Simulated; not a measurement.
**Reading a saddle point**

A first-order saddle point of C2H6FO (charge -1), closed shell, PBE0-D4/def2-TZVPD, with one imaginary mode of 541i cm⁻¹:

```
10
angstrom
F -0.2873 -1.8240 -1.0744
C -0.3330 -0.4188 0.0342
C 0.8116 0.3022 -0.6006
O -0.6105 1.0441 1.4097
H -1.3418 -0.2061 -0.2659
H -0.1615 -1.0620 0.8771
H 1.0375 1.2103 -0.0407
H 1.6887 -0.3486 -0.6266
H 0.5652 0.5592 -1.6336
H -1.3687 0.7433 1.9209
```

Computed with an electronic-structure code (basis: def2-TZVPPD and def2-QZVPPD); correlated methods freeze the cores. Extrapolation: Hartree–Fock as exp(−7.88 √X), correlation as X^−2.97.

(1) Which contacts change along the imaginary mode, and what lies on either side? (A judgement: the text doesn't fix the answer.)

(2) Which side is lower, and how far does the saddle lie above each? (To be estimated.)

T1 diagnostic: at most 0.020.

## Answers

(1) The calculation gives: The step is [C₂H₅F ([CH3][CH2][F]) + OH]⁻ → [C₂H₆O ([CH3][CH2][OH]) + F]⁻, with the molecules in contact on both sides. Shortening one way: C2–O4; lengthening the same way: F1–C2.
```csv
pair,one side (Å),saddle (Å),other side (Å)
C2–O4,3.01,2.03,1.44
F1–C2,1.42,1.79,3.40
```

(2) The calculation gives: The side with C2–O4 short is lower by 61.2 kJ/mol; the saddle lies 124.9 kJ/mol above it and 63.6 kJ/mol above the other (CCSD(T) at an estimated basis limit (MP2 extrapolated from triple and quadruple zeta, plus CCSD(T) − MP2 in triple zeta); electronic energies).

Labels in which every atom is bracketed show which atoms are joined, not bond orders.

For scale, one of the runs: CCSD(T)/def2-TZVPPD, 256 basis functions, launched by `dft run in.yaml --threads 4 --pin off --events-out ev --progress --plain --max-ram 9574MiB`. Hardware: 4 CPU threads of a Oxide Virtual Turin-like, shared host. Wall time 87 s; peak host memory 6.2 GiB.
